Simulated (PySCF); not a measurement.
# CH2BrF3Se, a complex of two parts: interaction energy and NMR shifts, part 2 of 4

PySCF 2.14.0. Atoms count from 0, parts from 1. The steps go on from the part before.

## Step 6: Interaction energy: 2.68 Å

The job: settings as JSON, then the geometry in Å.

```
{"job": {"kind": "inter", "xc": "PBE0", "basis": "def2-SVPD", "disp": "d3bj"}, "charge": 0, "multiplicity": 1, "parts": [{"atoms": "0-4", "charge": 0, "multiplicity": 1}, {"atoms": "5-7", "charge": 0, "multiplicity": 1}]}
F     -0.473333    -0.244558     1.459452
C     -0.087060    -0.068062     0.207008
F     -0.571188    -1.044828    -0.530501
F     -0.577001     1.077478    -0.226467
Br     1.846723    -0.038820     0.107111
Se     0.004423    -2.863159     1.745214
H      0.434541    -4.163907     2.170295
H      0.173462    -2.323869     3.066900
```

Level: PBE0-D3(BJ)/def2-SVPD interaction energy, counterpoise and uncorrected, gas phase.

Output:

```text
part 1, own basis, geometry of the cluster: E = -2910.6224306783 (as before)

part 2, own basis, geometry of the cluster: E = -2402.1696659730 (as before)

part 1, own basis, relaxed alone: E = -2910.6224261913 (as before)

part 2, own basis, relaxed alone: E = -2402.1697571198 (as before)

cluster
final grid: 82912 points
cycle   1  E = -5312.7834532041  dE = -5.039e-03  |g| = 2.953e-02  |ddm| = 8.080e-01
cycle   2  E = -5312.7834530036  dE =  2.006e-07  |g| = 3.224e-02  |ddm| = 7.084e-02
cycle   3  E = -5312.7836135944  dE = -1.606e-04  |g| = 5.330e-03  |ddm| = 2.580e-02
cycle   4  E = -5312.7836185474  dE = -4.953e-06  |g| = 9.506e-04  |ddm| = 5.553e-03
cycle   5  E = -5312.7836187507  dE = -2.034e-07  |g| = 3.252e-04  |ddm| = 2.142e-03
cycle   6  E = -5312.7836187770  dE = -2.626e-08  |g| = 1.205e-04  |ddm| = 5.715e-04
cycle   7  E = -5312.7836187793  dE = -2.300e-09  |g| = 1.755e-05  |ddm| = 1.316e-04
cycle   8  E = -5312.7836187794  dE = -9.732e-11  |g| = 7.586e-06  |ddm| = 3.046e-05
converged SCF energy = -5312.7836187794

part 1 in the basis of the cluster
final grid: 82912 points
cycle   1  E = -2910.6233343154  dE = -9.088e-04  |g| = 1.844e-03  |ddm| = 7.492e-01
cycle   2  E = -2910.6233355300  dE = -1.215e-06  |g| = 8.871e-04  |ddm| = 3.116e-02
cycle   3  E = -2910.6233355806  dE = -5.059e-08  |g| = 6.846e-04  |ddm| = 2.417e-03
cycle   4  E = -2910.6233356706  dE = -9.001e-08  |g| = 7.569e-05  |ddm| = 7.557e-04
cycle   5  E = -2910.6233356716  dE = -1.020e-09  |g| = 6.131e-06  |ddm| = 9.330e-05
cycle   6  E = -2910.6233356716  dE = -9.095e-13  |g| = 2.800e-06  |ddm| = 1.578e-05
converged SCF energy = -2910.6233356716

part 2 in the basis of the cluster
final grid: 82912 points
cycle   1  E = -2402.1703102466  dE = -6.549e-04  |g| = 1.762e-03  |ddm| = 3.356e-01
cycle   2  E = -2402.1703111568  dE = -9.102e-07  |g| = 6.987e-04  |ddm| = 1.703e-02
cycle   3  E = -2402.1703111928  dE = -3.601e-08  |g| = 1.943e-04  |ddm| = 1.287e-03
cycle   4  E = -2402.1703111956  dE = -2.745e-09  |g| = 4.614e-05  |ddm| = 4.367e-04
cycle   5  E = -2402.1703111961  dE = -5.093e-10  |g| = 2.745e-06  |ddm| = 8.962e-05
converged SCF energy = -2402.1703111961

Interaction energy (kcal/mol)
  counterpoise        4.611
  uncorrected         3.628
  dispersion part    -1.682
  deformation         0.054
  binding             4.665

Decomposition of the uncorrected value (kcal/mol)
  electrostatic      -7.937
  Pauli              16.514
  orbital            -3.266
  dispersion         -1.682

Charge of each part in the cluster: 0.016 -0.016
```

Wall time 16 s (1 thread of AMD EPYC 9R45, shared host); peak memory 0.6 GiB.

Counterpoise interaction energy: 4.61 kcal/mol.

## Step 7: Shielding tensors: PBE0/pcSseg-1, 2.68 Å

The job: settings as JSON, then the geometry in Å.

```
{"job": {"kind": "nmr", "xc": "PBE0", "basis": "pcSseg-1", "pop": false}, "charge": 0, "multiplicity": 1, "parts": [{"atoms": "0-4", "charge": 0, "multiplicity": 1}, {"atoms": "5-7", "charge": 0, "multiplicity": 1}]}
F     -0.473333    -0.244558     1.459452
C     -0.087060    -0.068062     0.207008
F     -0.571188    -1.044828    -0.530501
F     -0.577001     1.077478    -0.226467
Br     1.846723    -0.038820     0.107111
Se     0.004423    -2.863159     1.745214
H      0.434541    -4.163907     2.170295
H      0.173462    -2.323869     3.066900
```

Method: GIAO PBE0/pcSseg-1 NMR shielding, non-relativistic, gas phase.

Output:

```text
coarse grid: 40688 points
cycle   1  E = -5312.8923973119  dE = -1.297e+00  |g| = 1.296e+00  |ddm| = 2.603e+00
cycle   2  E = -5312.7056285849  dE =  1.868e-01  |g| = 1.528e+00  |ddm| = 1.183e+00
cycle   3  E = -5313.0517848927  dE = -3.462e-01  |g| = 2.788e-01  |ddm| = 8.372e-01
cycle   4  E = -5313.0633572893  dE = -1.157e-02  |g| = 5.917e-02  |ddm| = 1.716e-01
cycle   5  E = -5313.0637117079  dE = -3.544e-04  |g| = 1.281e-02  |ddm| = 4.710e-02
cycle   6  E = -5313.0637355110  dE = -2.380e-05  |g| = 3.510e-03  |ddm| = 1.311e-02
cycle   7  E = -5313.0637377959  dE = -2.285e-06  |g| = 6.992e-04  |ddm| = 2.929e-03
final grid: 82912 points
cycle   8  E = -5313.0637679433  dE =  2.890e-08  |g| = 9.306e-04  |ddm| = 1.226e-03
cycle   9  E = -5313.0637678100  dE =  1.333e-07  |g| = 1.326e-03  |ddm| = 1.265e-03
cycle  10  E = -5313.0637680748  dE = -2.648e-07  |g| = 9.582e-05  |ddm| = 7.148e-04
cycle  11  E = -5313.0637680759  dE = -1.062e-09  |g| = 9.973e-06  |ddm| = 6.704e-05
cycle  12  E = -5313.0637680759  dE = -1.819e-12  |g| = 2.636e-06  |ddm| = 7.034e-06
converged SCF energy = -5313.0637680759

GIAO shielding tensors (ppm)
atom      isotropic    diamagn.    paramagn.     s11        s22        s33       span
  0 F      192.182     472.713    -280.530    141.400    153.359    281.788    140.387
  1 C       43.072     235.066    -191.994     32.209     39.302     57.705     25.497
  2 F      195.453     471.326    -275.873    143.471    152.493    290.395    146.924
  3 F      196.871     471.984    -275.114    139.904    148.152    302.557    162.653
  4 Br    1657.123    3120.976   -1463.853    983.679   1049.927   2937.763   1954.084
  5 Se    2137.599    2998.315    -860.717   1876.188   1992.792   2543.817    667.629
  6 H       30.847      28.526       2.321     21.259     23.869     47.413     26.154
  7 H       30.949      29.244       1.706     21.059     26.941     44.849     23.790
```

Run time: 13 s. Hardware: 1 thread of AMD EPYC 9R45, shared host; peak memory 0.84 GiB.

In short: δ C1 143.9, F0 -21.2, F2 -24.5, F3 -25.9, H6 0.87, H7 0.77 ppm.

## Step 8: Interaction energy: 2.83 Å

The job: settings as JSON, then the geometry in Å.

```
{"job": {"kind": "inter", "xc": "PBE0", "basis": "def2-SVPD", "disp": "d3bj"}, "charge": 0, "multiplicity": 1, "parts": [{"atoms": "0-4", "charge": 0, "multiplicity": 1}, {"atoms": "5-7", "charge": 0, "multiplicity": 1}]}
F     -0.473333    -0.244558     1.459452
C     -0.087060    -0.068062     0.207008
F     -0.571188    -1.044828    -0.530501
F     -0.577001     1.077478    -0.226467
Br     1.846723    -0.038820     0.107111
Se     0.030965    -3.008636     1.761090
H      0.461083    -4.309385     2.186170
H      0.200004    -2.469347     3.082776
```

Method: PBE0-D3(BJ)/def2-SVPD interaction energy, counterpoise and uncorrected, gas phase.

Output:

```text
part 1, own basis, geometry of the cluster: E = -2910.6224306783 (as before)

part 2, own basis, geometry of the cluster: E = -2402.1696659730 (as before)

part 1, own basis, relaxed alone: E = -2910.6224261913 (as before)

part 2, own basis, relaxed alone: E = -2402.1697571198 (as before)

cluster
final grid: 82912 points
cycle   1  E = -5312.7876054045  dE = -3.596e-03  |g| = 2.142e-02  |ddm| = 7.772e-01
cycle   2  E = -5312.7876108429  dE = -5.438e-06  |g| = 2.310e-02  |ddm| = 5.579e-02
cycle   3  E = -5312.7876952565  dE = -8.441e-05  |g| = 4.024e-03  |ddm| = 1.912e-02
cycle   4  E = -5312.7876980772  dE = -2.821e-06  |g| = 7.688e-04  |ddm| = 4.149e-03
cycle   5  E = -5312.7876982051  dE = -1.278e-07  |g| = 2.284e-04  |ddm| = 1.622e-03
cycle   6  E = -5312.7876982181  dE = -1.302e-08  |g| = 8.960e-05  |ddm| = 4.095e-04
cycle   7  E = -5312.7876982194  dE = -1.302e-09  |g| = 1.334e-05  |ddm| = 9.449e-05
cycle   8  E = -5312.7876982194  dE = -4.729e-11  |g| = 5.844e-06  |ddm| = 2.296e-05
converged SCF energy = -5312.7876982194

part 1 in the basis of the cluster
final grid: 82912 points
cycle   1  E = -2910.6232721588  dE = -8.452e-04  |g| = 1.778e-03  |ddm| = 7.317e-01
cycle   2  E = -2910.6232733220  dE = -1.163e-06  |g| = 8.124e-04  |ddm| = 3.037e-02
cycle   3  E = -2910.6232733580  dE = -3.601e-08  |g| = 6.505e-04  |ddm| = 2.324e-03
cycle   4  E = -2910.6232734389  dE = -8.091e-08  |g| = 7.509e-05  |ddm| = 7.017e-04
cycle   5  E = -2910.6232734399  dE = -1.020e-09  |g| = 5.828e-06  |ddm| = 9.016e-05
cycle   6  E = -2910.6232734399  dE = -1.819e-11  |g| = 2.531e-06  |ddm| = 1.469e-05
converged SCF energy = -2910.6232734399

part 2 in the basis of the cluster
final grid: 82912 points
cycle   1  E = -2402.1702410813  dE = -5.857e-04  |g| = 1.636e-03  |ddm| = 3.146e-01
cycle   2  E = -2402.1702418721  dE = -7.907e-07  |g| = 6.699e-04  |ddm| = 1.503e-02
cycle   3  E = -2402.1702419043  dE = -3.225e-08  |g| = 1.836e-04  |ddm| = 1.097e-03
cycle   4  E = -2402.1702419068  dE = -2.527e-09  |g| = 4.442e-05  |ddm| = 3.934e-04
cycle   5  E = -2402.1702419073  dE = -4.875e-10  |g| = 2.522e-06  |ddm| = 8.380e-05
converged SCF energy = -2402.1702419073

Interaction energy (kcal/mol)
  counterpoise        2.065
  uncorrected         1.166
  dispersion part    -1.585
  deformation         0.054
  binding             2.119

Decomposition of the uncorrected value (kcal/mol)
  electrostatic      -4.974
  Pauli              10.039
  orbital            -2.314
  dispersion         -1.585

Charge of each part in the cluster: 0.010 -0.010
```

It took 16 s on 1 thread of AMD EPYC 9R45, shared host; peak memory 0.6 GiB.

In short: 2.07 kcal/mol with counterpoise, basis-set superposition error 0.90.

## Step 9: NMR shieldings: PBE0/pcSseg-1, 2.83 Å

The job: settings as JSON, then the geometry in Å.

```
{"job": {"kind": "nmr", "xc": "PBE0", "basis": "pcSseg-1", "pop": false}, "charge": 0, "multiplicity": 1, "parts": [{"atoms": "0-4", "charge": 0, "multiplicity": 1}, {"atoms": "5-7", "charge": 0, "multiplicity": 1}]}
F     -0.473333    -0.244558     1.459452
C     -0.087060    -0.068062     0.207008
F     -0.571188    -1.044828    -0.530501
F     -0.577001     1.077478    -0.226467
Br     1.846723    -0.038820     0.107111
Se     0.030965    -3.008636     1.761090
H      0.461083    -4.309385     2.186170
H      0.200004    -2.469347     3.082776
```

With the program's defaults for keys left out, this is: GIAO PBE0/pcSseg-1 NMR shielding, non-relativistic, gas phase.

Output:

```text
coarse grid: 40688 points
cycle   1  E = -5312.8959445670  dE = -1.320e+00  |g| = 1.297e+00  |ddm| = 2.587e+00
cycle   2  E = -5312.7090684116  dE =  1.869e-01  |g| = 1.530e+00  |ddm| = 1.178e+00
cycle   3  E = -5313.0558023836  dE = -3.467e-01  |g| = 2.783e-01  |ddm| = 8.330e-01
cycle   4  E = -5313.0673033716  dE = -1.150e-02  |g| = 5.906e-02  |ddm| = 1.697e-01
cycle   5  E = -5313.0676546747  dE = -3.513e-04  |g| = 1.240e-02  |ddm| = 4.645e-02
cycle   6  E = -5313.0676768687  dE = -2.219e-05  |g| = 3.432e-03  |ddm| = 1.293e-02
cycle   7  E = -5313.0676791186  dE = -2.250e-06  |g| = 6.226e-04  |ddm| = 2.922e-03
final grid: 82912 points
cycle   8  E = -5313.0676958577  dE =  1.141e-08  |g| = 7.843e-04  |ddm| = 1.144e-03
cycle   9  E = -5313.0676957706  dE =  8.710e-08  |g| = 1.081e-03  |ddm| = 1.145e-03
cycle  10  E = -5313.0676959569  dE = -1.863e-07  |g| = 9.758e-05  |ddm| = 6.396e-04
cycle  11  E = -5313.0676959580  dE = -1.113e-09  |g| = 1.032e-05  |ddm| = 6.457e-05
cycle  12  E = -5313.0676959580  dE =  5.457e-12  |g| = 3.195e-06  |ddm| = 8.473e-06
converged SCF energy = -5313.0676959580

GIAO shielding tensors (ppm)
atom      isotropic    diamagn.    paramagn.     s11        s22        s33       span
  0 F      194.445     472.359    -277.915    141.379    150.960    290.995    149.616
  1 C       43.168     235.180    -192.013     33.054     39.014     57.435     24.382
  2 F      195.677     471.422    -275.745    142.349    151.302    293.380    151.031
  3 F      197.143     472.003    -274.860    140.809    146.996    303.624    162.815
  4 Br    1667.588    3121.137   -1453.549    999.267   1055.995   2947.502   1948.235
  5 Se    2145.466    2998.379    -852.913   1873.225   2003.654   2559.518    686.293
  6 H       30.846      28.399       2.447     21.272     23.978     47.289     26.017
  7 H       30.932      29.149       1.784     21.036     26.787     44.974     23.938
```

It took 12 s on 1 thread of AMD EPYC 9R45, shared host; peak memory 0.85 GiB.

In short: δ C1 143.8, F0 -23.5, F2 -24.7, F3 -26.2, H6 0.87, H7 0.78 ppm.

## Step 10: Counterpoise and decomposition: 2.98 Å

The job: settings as JSON, then the geometry in Å.

```
{"job": {"kind": "inter", "xc": "PBE0", "basis": "def2-SVPD", "disp": "d3bj"}, "charge": 0, "multiplicity": 1, "parts": [{"atoms": "0-4", "charge": 0, "multiplicity": 1}, {"atoms": "5-7", "charge": 0, "multiplicity": 1}]}
F     -0.473333    -0.244558     1.459452
C     -0.087060    -0.068062     0.207008
F     -0.571188    -1.044828    -0.530501
F     -0.577001     1.077478    -0.226467
Br     1.846723    -0.038820     0.107111
Se     0.057507    -3.154114     1.776965
H      0.487625    -4.454863     2.202046
H      0.226546    -2.614825     3.098652
```

Level: PBE0-D3(BJ)/def2-SVPD interaction energy, counterpoise and uncorrected, gas phase.

Output:

```text
part 1, own basis, geometry of the cluster: E = -2910.6224306783 (as before)

part 2, own basis, geometry of the cluster: E = -2402.1696659730 (as before)

part 1, own basis, relaxed alone: E = -2910.6224261913 (as before)

part 2, own basis, relaxed alone: E = -2402.1697571198 (as before)

cluster
final grid: 82912 points
cycle   1  E = -5312.7900744473  dE = -2.636e-03  |g| = 1.576e-02  |ddm| = 7.623e-01
cycle   2  E = -5312.7900798543  dE = -5.407e-06  |g| = 1.696e-02  |ddm| = 4.592e-02
cycle   3  E = -5312.7901267469  dE = -4.689e-05  |g| = 3.078e-03  |ddm| = 1.461e-02
cycle   4  E = -5312.7901283936  dE = -1.647e-06  |g| = 6.182e-04  |ddm| = 3.138e-03
cycle   5  E = -5312.7901284737  dE = -8.011e-08  |g| = 1.618e-04  |ddm| = 1.234e-03
cycle   6  E = -5312.7901284802  dE = -6.505e-09  |g| = 6.559e-05  |ddm| = 2.890e-04
cycle   7  E = -5312.7901284809  dE = -6.876e-10  |g| = 1.085e-05  |ddm| = 6.444e-05
converged SCF energy = -5312.7901284809

part 1 in the basis of the cluster
final grid: 82912 points
cycle   1  E = -2910.6232167592  dE = -7.847e-04  |g| = 1.697e-03  |ddm| = 7.230e-01
cycle   2  E = -2910.6232178481  dE = -1.089e-06  |g| = 7.498e-04  |ddm| = 2.972e-02
cycle   3  E = -2910.6232178754  dE = -2.735e-08  |g| = 6.147e-04  |ddm| = 2.237e-03
cycle   4  E = -2910.6232179482  dE = -7.273e-08  |g| = 7.229e-05  |ddm| = 6.581e-04
cycle   5  E = -2910.6232179491  dE = -9.168e-10  |g| = 5.583e-06  |ddm| = 8.526e-05
converged SCF energy = -2910.6232179491

part 2 in the basis of the cluster
final grid: 82912 points
cycle   1  E = -2402.1701761161  dE = -5.208e-04  |g| = 1.515e-03  |ddm| = 2.871e-01
cycle   2  E = -2402.1701768146  dE = -6.985e-07  |g| = 6.274e-04  |ddm| = 1.304e-02
cycle   3  E = -2402.1701768426  dE = -2.798e-08  |g| = 1.728e-04  |ddm| = 9.282e-04
cycle   4  E = -2402.1701768449  dE = -2.305e-09  |g| = 4.162e-05  |ddm| = 3.477e-04
cycle   5  E = -2402.1701768453  dE = -4.120e-10  |g| = 2.346e-06  |ddm| = 7.634e-05
converged SCF energy = -2402.1701768453

Interaction energy (kcal/mol)
  counterpoise        0.567
  uncorrected        -0.254
  dispersion part    -1.483
  deformation         0.054
  binding             0.621

Decomposition of the uncorrected value (kcal/mol)
  electrostatic      -3.112
  Pauli               6.030
  orbital            -1.688
  dispersion         -1.483

Charge of each part in the cluster: 0.006 -0.006
```

Wall time 15 s (1 thread of AMD EPYC 9R45, shared host); peak memory 0.61 GiB.

In short: 0.57 kcal/mol with counterpoise, basis-set superposition error 0.82.

## Step 11: Nuclear shieldings: PBE0/pcSseg-1, 2.98 Å

The job: settings as JSON, then the geometry in Å.

```
{"job": {"kind": "nmr", "xc": "PBE0", "basis": "pcSseg-1", "pop": false}, "charge": 0, "multiplicity": 1, "parts": [{"atoms": "0-4", "charge": 0, "multiplicity": 1}, {"atoms": "5-7", "charge": 0, "multiplicity": 1}]}
F     -0.473333    -0.244558     1.459452
C     -0.087060    -0.068062     0.207008
F     -0.571188    -1.044828    -0.530501
F     -0.577001     1.077478    -0.226467
Br     1.846723    -0.038820     0.107111
Se     0.057507    -3.154114     1.776965
H      0.487625    -4.454863     2.202046
H      0.226546    -2.614825     3.098652
```

Level: GIAO PBE0/pcSseg-1 NMR shielding, non-relativistic, gas phase.

Output:

```text
coarse grid: 40688 points
cycle   1  E = -5312.8978422852  dE = -1.335e+00  |g| = 1.298e+00  |ddm| = 2.575e+00
cycle   2  E = -5312.7106367930  dE =  1.872e-01  |g| = 1.532e+00  |ddm| = 1.175e+00
cycle   3  E = -5313.0581255065  dE = -3.475e-01  |g| = 2.779e-01  |ddm| = 8.304e-01
cycle   4  E = -5313.0695683067  dE = -1.144e-02  |g| = 5.901e-02  |ddm| = 1.683e-01
cycle   5  E = -5313.0699168390  dE = -3.485e-04  |g| = 1.210e-02  |ddm| = 4.593e-02
cycle   6  E = -5313.0699378642  dE = -2.103e-05  |g| = 3.381e-03  |ddm| = 1.279e-02
cycle   7  E = -5313.0699400897  dE = -2.226e-06  |g| = 5.713e-04  |ddm| = 2.916e-03
final grid: 82912 points
cycle   8  E = -5313.0699592445  dE =  1.617e-09  |g| = 6.912e-04  |ddm| = 1.101e-03
cycle   9  E = -5313.0699591831  dE =  6.140e-08  |g| = 9.165e-04  |ddm| = 1.086e-03
cycle  10  E = -5313.0699593267  dE = -1.436e-07  |g| = 9.892e-05  |ddm| = 6.030e-04
cycle  11  E = -5313.0699593279  dE = -1.161e-09  |g| = 1.071e-05  |ddm| = 6.299e-05
cycle  12  E = -5313.0699593279  dE = -1.455e-11  |g| = 3.502e-06  |ddm| = 9.062e-06
converged SCF energy = -5313.0699593279

GIAO shielding tensors (ppm)
atom      isotropic    diamagn.    paramagn.     s11        s22        s33       span
  0 F      195.764     472.149    -276.385    140.727    149.169    297.397    156.670
  1 C       43.242     235.253    -192.011     33.700     38.738     57.289     23.588
  2 F      195.887     471.503    -275.616    141.340    150.343    295.979    154.638
  3 F      197.427     472.013    -274.586    141.553    146.221    304.507    162.954
  4 Br    1676.643    3121.256   -1444.613   1013.029   1060.624   2956.277   1943.248
  5 Se    2152.033    2998.397    -846.364   1872.042   2012.146   2571.911    699.869
  6 H       30.854      28.299       2.555     21.293     24.078     47.190     25.897
  7 H       30.915      29.091       1.824     21.028     26.649     45.067     24.038
```

It took 13 s on 1 thread of AMD EPYC 9R45, shared host; peak memory 0.85 GiB.

In short: δ C1 143.7, F0 -24.8, F2 -24.9, F3 -26.5, H6 0.86, H7 0.80 ppm.

## Step 12: Interaction energy: 3.12 Å

The job: settings as JSON, then the geometry in Å.

```
{"job": {"kind": "inter", "xc": "PBE0", "basis": "def2-SVPD", "disp": "d3bj"}, "charge": 0, "multiplicity": 1, "parts": [{"atoms": "0-4", "charge": 0, "multiplicity": 1}, {"atoms": "5-7", "charge": 0, "multiplicity": 1}]}
F     -0.473333    -0.244558     1.459452
C     -0.087060    -0.068062     0.207008
F     -0.571188    -1.044828    -0.530501
F     -0.577001     1.077478    -0.226467
Br     1.846723    -0.038820     0.107111
Se     0.084048    -3.299592     1.792841
H      0.514167    -4.600341     2.217922
H      0.253088    -2.760302     3.114527
```

Level: PBE0-D3(BJ)/def2-SVPD interaction energy, counterpoise and uncorrected, gas phase.

Output:

```text
part 1, own basis, geometry of the cluster: E = -2910.6224306783 (as before)

part 2, own basis, geometry of the cluster: E = -2402.1696659730 (as before)

part 1, own basis, relaxed alone: E = -2910.6224261913 (as before)

part 2, own basis, relaxed alone: E = -2402.1697571198 (as before)

cluster
final grid: 82912 points
cycle   1  E = -5312.7915006666  dE = -1.986e-03  |g| = 1.186e-02  |ddm| = 7.571e-01
cycle   2  E = -5312.7915045668  dE = -3.900e-06  |g| = 1.290e-02  |ddm| = 3.992e-02
cycle   3  E = -5312.7915326274  dE = -2.806e-05  |g| = 2.383e-03  |ddm| = 1.157e-02
cycle   4  E = -5312.7915336121  dE = -9.846e-07  |g| = 4.928e-04  |ddm| = 2.411e-03
cycle   5  E = -5312.7915336620  dE = -4.995e-08  |g| = 1.149e-04  |ddm| = 9.478e-04
cycle   6  E = -5312.7915336652  dE = -3.218e-09  |g| = 4.591e-05  |ddm| = 2.028e-04
cycle   7  E = -5312.7915336655  dE = -3.201e-10  |g| = 9.281e-06  |ddm| = 4.228e-05
converged SCF energy = -5312.7915336655

part 1 in the basis of the cluster
final grid: 82912 points
cycle   1  E = -2910.6231557764  dE = -7.203e-04  |g| = 1.603e-03  |ddm| = 7.190e-01
cycle   2  E = -2910.6231567771  dE = -1.001e-06  |g| = 6.973e-04  |ddm| = 2.928e-02
cycle   3  E = -2910.6231567994  dE = -2.239e-08  |g| = 5.784e-04  |ddm| = 2.150e-03
cycle   4  E = -2910.6231568645  dE = -6.504e-08  |g| = 6.837e-05  |ddm| = 6.224e-04
cycle   5  E = -2910.6231568653  dE = -8.185e-10  |g| = 5.463e-06  |ddm| = 7.967e-05
converged SCF energy = -2910.6231568653

part 2 in the basis of the cluster
final grid: 82912 points
cycle   1  E = -2402.1701157174  dE = -4.601e-04  |g| = 1.395e-03  |ddm| = 2.576e-01
cycle   2  E = -2402.1701163424  dE = -6.250e-07  |g| = 5.730e-04  |ddm| = 1.143e-02
cycle   3  E = -2402.1701163659  dE = -2.341e-08  |g| = 1.626e-04  |ddm| = 8.005e-04
cycle   4  E = -2402.1701163679  dE = -2.030e-09  |g| = 3.818e-05  |ddm| = 3.082e-04
cycle   5  E = -2402.1701163682  dE = -3.665e-10  |g| = 2.177e-06  |ddm| = 6.845e-05
converged SCF energy = -2402.1701163682

Interaction energy (kcal/mol)
  counterpoise       -0.284
  uncorrected        -1.026
  dispersion part    -1.375
  deformation         0.054
  binding            -0.230

Decomposition of the uncorrected value (kcal/mol)
  electrostatic      -1.948
  Pauli               3.565
  orbital            -1.267
  dispersion         -1.375

Charge of each part in the cluster: 0.004 -0.004
```

Run time: 14 s. Hardware: 1 thread of AMD EPYC 9R45, shared host; peak memory 0.6 GiB.

Counterpoise interaction energy: -0.28 kcal/mol.

(Continued in part 3 of 4.)
